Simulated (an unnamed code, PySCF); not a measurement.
Molecule: C₆H₁₂Cl, net charge 0, doublet state. It need not be the lowest isomer of its formula. SMILES: CCCC[C@H]([CH2])Cl
Coordinates optimised at B3LYP-D3(BJ)/def2-TZVP (unnamed code):
```
C
H 1 1.0922
H 1 1.0959 2 106.37
C 1 1.5243 2 109.40 3 117.89
H 4 1.0936 1 110.35 2 63.57
H 4 1.0962 5 106.57 1 -118.52
C 4 1.5180 5 108.76 6 -114.43
H 7 1.0880 4 111.66 5 -171.41
C 7 1.4568 8 112.28 4 131.21
H 9 1.0803 7 120.50 8 31.26
H 9 1.0817 10 118.47 7 -167.91
C 1 1.5267 2 109.56 3 -118.05
H 12 1.0948 1 109.09 2 -63.87
H 12 1.0951 13 106.14 1 117.83
C 12 1.5257 13 109.54 14 118.20
H 15 1.0914 12 111.47 13 -58.03
H 15 1.0924 16 107.80 12 -122.08
H 15 1.0927 16 107.76 17 -115.82
Cl 7 1.9005 8 101.31 9 113.20
```
Charge 0, spin multiplicity 2.


Wanted: enthalpy of formation at 298 K (from the atomisation energy, B3LYP-D3(BJ)/def2-TZVP harmonic zero-point and thermal terms from PySCF, and the atoms' enthalpies of formation in the G2/97 table; no spin-orbit terms, and no core term in the frozen-core levels), in kcal/mol. Valence correlation only, unless marked. UHF or UKS for open shells. Spin-orbit coupling is left out. Non-relativistic. The coupled-cluster limit lacks core correlation, which all-electron functionals hold. CBS marks a two-point X^-3 extrapolation of the correlation energy; Hartree-Fock from the larger set. The bracket is a focal-point correction in the basis named.

```
level                           program  enthalpy of formation at 298 K (kcal/mol)
-----------------------  --------------  -----------------------------------------
revPBE-D4/def2-TZVPD    unnamed + dftd4                                        0.3
r2SCAN/def2-TZVPD               unnamed                                       -5.6
BHLYP-D3(BJ)/def2-TZVPD  unnamed + dftd3                                       35.9
HSE06-D4/def2-TZVPD     unnamed + dftd4                                      -17.7
HSE06/def2-TZVPD                unnamed                                      -10.1
PBE-QIDH/def2-TZVPD             unnamed                                        4.8
SCS-MP2/STO-3G                  unnamed                                      -63.8
```

Question: What does RI-MP2/CBS(cc-pV(T+d)Z,cc-pV(Q+d)Z)+[CCSD(T)-MP2]/cc-pV(T+d)Z (unnamed code) give?

Answer: 0.8 kcal/mol
